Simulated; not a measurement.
Reading a saddle point

A first-order saddle point of C2H10Si, singlet, PBE0-D4/def2-TZVP, with one imaginary mode of 1517i cm⁻¹:

```
13
angstrom
Si -0.3873 -0.5283 -0.1936
H 1.2944 -0.7436 -0.5248
H -0.6471 -1.5549 -1.2357
H -1.7401 0.1510 -0.0543
C -0.0396 -0.9979 1.5816
H 0.9008 0.2797 -0.8182
C 0.1664 1.3960 -1.0624
H -0.9778 -1.2608 2.0794
H 0.6717 -1.8201 1.6610
H 0.3801 -0.1353 2.1084
H -0.1257 2.0221 -0.2196
H 1.1024 1.7871 -1.4839
H -0.5982 1.4050 -1.8380
```

Computed with an electronic-structure code (basis: def2-TZVPP and def2-QZVPP); correlated methods freeze the cores. Extrapolation: Hartree–Fock as exp(−7.88 √X), correlation as X^−2.97.

Q: Which contacts change along the imaginary mode, and what lies on either side? (Judge from chemistry; the calculation decides.)

A: Computed: The step is CH₆Si ([CH3][SiH3]) + CH₄ → C₂H₈Si (C[SiH2]C) + H₂, with the molecules in contact on both sides. Shortening one way: Si1–C7, H2–H6; lengthening the same way: Si1–H2, H6–C7.
```json
{"pair": "Si1–C7", "one side (Å)": "3.98", "saddle (Å)": "2.18", "other side (Å)": "1.87"}
{"pair": "H2–H6", "one side (Å)": "2.95", "saddle (Å)": "1.13", "other side (Å)": "0.75"}
{"pair": "Si1–H2", "one side (Å)": "1.49", "saddle (Å)": "1.73", "other side (Å)": "3.40"}
{"pair": "H6–C7", "one side (Å)": "1.09", "saddle (Å)": "1.36", "other side (Å)": "3.93"}
```

Q: Which side is lower, and how far does the saddle lie above each? (To be estimated.)

A: The calculation gives: The side with Si1–H2, H6–C7 short is lower by 6.68 kcal/mol; the saddle lies 79.49 kcal/mol above it and 72.81 kcal/mol above the other (CCSD(T) at an estimated basis limit (MP2 extrapolated from triple and quadruple zeta, plus CCSD(T) − MP2 in triple zeta); electronic energies).

T1 diagnostic: at most 0.011.

Labels in which every atom is bracketed show which atoms are joined, not bond orders.

For scale, one of the runs: CCSD(T)/def2-TZVPP, 244 basis functions, launched by `dft run in.yaml --threads 4 --pin off --events-out ev --progress --plain --max-ram 9574MiB`. The run took 2.2 min on 4 CPU threads of an AMD EPYC (shared host), with 4.8 GiB of host memory at its peak.
